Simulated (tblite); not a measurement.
# AlSiH4F (SMILES F[SiH2][AlH2]): GFN2-xTB

What is the vertical singlet–triplet gap of AlSiH4F at GFN2-xTB? The job is set up through an ASE script.

Program for the calculation: tblite 0.8.0.

20 further runs of the same task are left out: 20 set aside as unsound or not needed.

## 1. Starting point

AlSiH4F: 7 atoms, total charge 0, spin state singlet. SMILES: `F[SiH2][AlH2]`. The shape comes from GFN2-xTB, which is rough for such elements, and wasn't checked as a minimum.

Bond lengths: F1–Si2 1.629 Å, Si2–Al3 2.441 Å, Si2–H4 1.480 Å, Si2–H5 1.478 Å, Al3–H6 1.566 Å, Al3–H7 1.562 Å. Angles: F1–Si2–Al3 108.5°, F1–Si2–H4 100.1°, F1–Si2–H5 100.6°, Al3–Si2–H4 116.7°, Al3–Si2–H5 122.3°, Si2–Al3–H6 126.2°, Si2–Al3–H7 121.7°, H4–Si2–H5 105.3°, H6–Al3–H7 112.1°.

## 2. Energy and forces at GFN2-xTB

The input, run.py:

```python
import json
import numpy as np
from ase import Atoms
from ase.units import Bohr
from tblite.ase import TBLite
from ase.units import Debye

system = Atoms(["F", "Si", "Al", "H", "H", "H", "H"], positions=Bohr * np.array([
    [-3.998453, -0.325940, 0.229677],
    [-1.342858, -0.350601, -1.328629],
    [2.088242, 0.604561, 1.603792],
    [-1.411795, -2.941548, -2.378334],
    [-1.987973, 1.327892, -3.465947],
    [1.915162, 2.357055, 3.982447],
    [4.737695, -0.671420, 1.357012],
]))
start = system.get_positions()

system.calc = TBLite(method="GFN2-xTB", charge=0, accuracy=0.1, spin_polarization=1.0)
print(f"Energy: {system.get_potential_energy():.6f} eV")
print(f"Dipole: {np.linalg.norm(system.get_dipole_moment()) / Debye:.4f} D")
for a, q in zip(system, system.get_charges()):
    print(f"{a.symbol}{a.index + 1} {q:+.4f}")
print("Forces (eV/angstrom):")
for a, F in zip(system, system.get_forces()):
    print(f"{a.symbol:<2} {F[0]:11.6f} {F[1]:11.6f} {F[2]:11.6f}")
json.dump(dict(energy=system.get_potential_energy(), forces=system.get_forces().tolist(), dipole=system.get_dipole_moment().tolist(), charges=system.get_charges().tolist(),
               symbols=system.get_chemical_symbols(), start=start.tolist(), final=system.positions.tolist()), open("results.json", "w"))
```

Launch:

```sh
$ python run.py
```

The program printed:

```text
------------------------------------------------------------
  cycle        total energy    energy error   density error
------------------------------------------------------------
      1     -9.470274942561  -9.5137046E+00   5.2148045E-01
      2     -9.594986929005  -1.2471199E-01   3.2506490E-01
      3     -9.579427446334   1.5559483E-02   1.5861097E-01
      4     -9.607212433264  -2.7784987E-02   3.6957582E-02
      5     -9.610580663398  -3.3682301E-03   1.4646820E-02
      6     -9.610755688137  -1.7502474E-04   5.6171355E-03
      7     -9.610845240023  -8.9551886E-05   2.8878103E-03
      8     -9.610851293298  -6.0532754E-06   8.3972364E-04
      9     -9.610852243164  -9.4986582E-07   1.2059617E-04
     10     -9.610852255934  -1.2769394E-08   4.3699160E-05
     11     -9.610852257140  -1.2060699E-09   2.1244456E-05
     12     -9.610852258209  -1.0693118E-09   3.9507241E-06
     13     -9.610852258244  -3.4820147E-11   9.7208840E-07
------------------------------------------------------------

 total:                                   0.007 sec
Energy: -261.524611 eV
Dipole: 1.7311 D
F1 -0.3036
Si2 +0.4586
Al3 +0.3483
H4 -0.0792
H5 -0.0798
H6 -0.1603
H7 -0.1842
Forces (eV/angstrom):
F     0.002585   -0.005288   -0.000592
Si   -0.007456    0.007238    0.003085
Al   -0.001195    0.005503   -0.000668
H     0.006931   -0.001501   -0.004814
H    -0.001732    0.000070    0.003889
H     0.003938    0.002359   -0.006372
H    -0.003071   -0.008381    0.005472
```

Run time: 0.2 s. Hardware: 1 thread of Arm Neoverse V1, shared host.

## 3. The triplet at the same level

The input, run.py:

```python
# GFN2-xTB energy and gradient with ASE
import json
import numpy as np
from ase import Atom, Atoms
from tblite.ase import TBLite
from ase.units import kJ, mol as mol_
from ase.units import Debye

mol = Atoms([
    Atom("F", (-2.115890, -0.172480, 0.121540)),
    Atom("Si", (-0.710610, -0.185530, -0.703080)),
    Atom("Al", (1.105050, 0.319920, 0.848690)),
    Atom("H", (-0.747090, -1.556600, -1.258560)),
    Atom("H", (-1.051990, 0.702690, -1.834100)),
    Atom("H", (1.013460, 1.247300, 2.107420)),
    Atom("H", (2.507080, -0.355300, 0.718100)),
])
start = mol.get_positions()

mol.calc = TBLite(
    method="GFN2-xTB",
    charge=0,
    multiplicity=3,
    accuracy=0.1,
    spin_polarization=1.0,
)
print(f"Potential energy: {mol.get_potential_energy() / (kJ / mol_):.6f} kJ/mol")
print(f"Dipole: {np.linalg.norm(mol.get_dipole_moment()) / Debye:.4f} D")
print("Charges:", np.round(mol.get_charges(), 4))
print("Forces (eV/angstrom):")
for a, F in zip(mol, mol.get_forces()):
    print(f"{a.symbol:<2} {F[0]:11.6f} {F[1]:11.6f} {F[2]:11.6f}")
json.dump(dict(energy=mol.get_potential_energy(), forces=mol.get_forces().tolist(), dipole=mol.get_dipole_moment().tolist(), charges=mol.get_charges().tolist(),
               symbols=mol.get_chemical_symbols(), start=start.tolist(), final=mol.positions.tolist()), open("results.json", "w"))
```

Launch:

```sh
$ python run.py
```

The program printed:

```text
------------------------------------------------------------
  cycle        total energy    energy error   density error
------------------------------------------------------------
      1     -9.278327719785  -9.3217574E+00   4.2602405E-01
      2     -9.418406476165  -1.4007876E-01   3.7085746E-01
      3     -9.468704591938  -5.0298116E-02   2.0478984E-01
      4     -9.450087099432   1.8617493E-02   1.9593380E-01
      5     -9.480388026099  -3.0300927E-02   1.9615295E-01
      6     -9.473723563501   6.6644626E-03   2.0891140E-01
      7     -9.482450881246  -8.7273177E-03   1.6567518E-01
      8     -9.486867551997  -4.4166708E-03   1.2276643E-01
      9     -9.486618097048   2.4945495E-04   1.2098969E-01
     10     -9.486578448508   3.9648540E-05   1.2125149E-01
     11     -9.487978433747  -1.3999852E-03   9.4147645E-02
     12     -9.490574216366  -2.5957826E-03   3.4792039E-02
     13     -9.490750849861  -1.7663349E-04   3.5118805E-02
     14     -9.490826216861  -7.5367000E-05   2.6495473E-02
     15     -9.491116462359  -2.9024550E-04   1.5993295E-02
     16     -9.491153663856  -3.7201498E-05   1.0424387E-02
     17     -9.491157310832  -3.6469756E-06   6.2418502E-03
     18     -9.491161259713  -3.9488813E-06   5.1471958E-03
     19     -9.491169830194  -8.5704803E-06   2.7254180E-03
     20     -9.491170887799  -1.0576048E-06   9.0043445E-04
     21     -9.491170914181  -2.6382905E-08   5.1317586E-04
     22     -9.491170934347  -2.0165935E-08   3.9409317E-04
     23     -9.491170942368  -8.0202156E-09   2.4498684E-04
     24     -9.491170948907  -6.5390964E-09   5.5313002E-05
     25     -9.491170948707   2.0011548E-10   4.2726793E-05
     26     -9.491170949085  -3.7815617E-10   2.3576185E-05
     27     -9.491170949158  -7.3287154E-11   7.8010910E-06
     28     -9.491170949174  -1.5999646E-11   3.1025745E-06
     29     -9.491170949176  -1.9806379E-12   7.5510044E-07
------------------------------------------------------------

 total:                                   0.009 sec
Potential energy: -24919.065898 kJ/mol
Dipole: 0.9950 D
Charges: [-0.2923  0.4137  0.2616 -0.0517 -0.0584 -0.1282 -0.1447]
Forces (eV/angstrom):
F    -0.314229    0.002058    0.306494
Si    0.822103   -0.418761   -1.531469
Al   -0.409987    0.090001    0.114835
H    -0.208006   -0.304784    0.495474
H    -0.002229    0.415196    0.373384
H     0.236390    0.196973    0.467186
H    -0.124042    0.019316   -0.225903
```

Run time: 0.18 s. Hardware: 1 thread of Arm Neoverse V1, shared host.

## 4. Outcome

At GFN2-xTB:

| quantity | value |
| --- | --- |
| singlet: total energy | -9.61085 Eh |
| singlet: dipole moment | 1.73 D |
| singlet: largest force on an atom | 0.011 eV/Å |
| triplet: total energy | -9.49117 Eh |
| triplet: dipole moment | 1.00 D |
| triplet: largest force on an atom | 1.788 eV/Å |
| vertical energy of the triplet above the singlet | 3.257 eV |

At this shape the triplet lies 3.26 eV (314 kJ/mol) above the singlet.
